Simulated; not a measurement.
Input (RI-MP2/def2-QZVPPD):
A basis named .json is the Basis Set Exchange file of that set.

Input:
```yaml
crystal:
  periodic: [false, false, false]
  atoms:
    - {symbol: N, position_ang: [-0.00000000, -0.00000000, -0.13023549]}
    - {symbol: H, position_ang: [0.00000000, 0.00000000, 0.91164840]}
basis:
  gaussian:
    orbitals: def2-QZVPPD.json
    fitting: {mean_field: def2-universal-jkfit, correlation: def2-QZVPPD-RIFIT.json}
total_charge: 1
magnetization: {spin_polarized: true, initial_magnetization: 1}
correlation: {method: mp2, electrons: outside_noble_gas}
```

End of the output:

```
integrals: 0.01 GiB planned
95 factors; integrals over basis functions are off by at most 1.4e0 eV
222 factors; integrals over basis functions are off by at most 5.3e-1 eV
mean field: 0.11 GiB planned
mean field evaluation 1: about -1483.0339 eV, gradient 9.8e0 eV
mean field evaluation 2: about -1483.3727 eV, gradient 2.1e0 eV
mean field evaluation 4: about -1483.4002 eV, gradient 1.5e-1 eV
mean field evaluation 8: about -1483.5232 eV, gradient 9.3e-1 eV
mean field evaluation 16: about -1483.3999 eV, gradient 2.6e-1 eV
mean field evaluation 32: about -1483.6306 eV, gradient 2.4e-1 eV
mean field -1483.63345336 eV, -54.5225237681 hartree, gradient 1.4e-6 eV, S^2 1.238487; 8 other end points of the search recorded, 0 dependent functions left out
1 core orbitals not correlated
reference -1483.63345336 eV, -54.5225237681 hartree; 3, 2 occupied and 92, 93 virtual orbitals, 222 factors
second order -2.91109198 eV of doubles, -0.00000000 eV of singles
Total energy: -1486.54454534 eV, -54.6295044251 hartree
```

This state (charge 1, doublet) is run at the relaxed geometry of the species with charge 0 and multiplicity 3.

The determinant is spin-contaminated: <S^2> is 1.24 against 0.75 for a pure state.
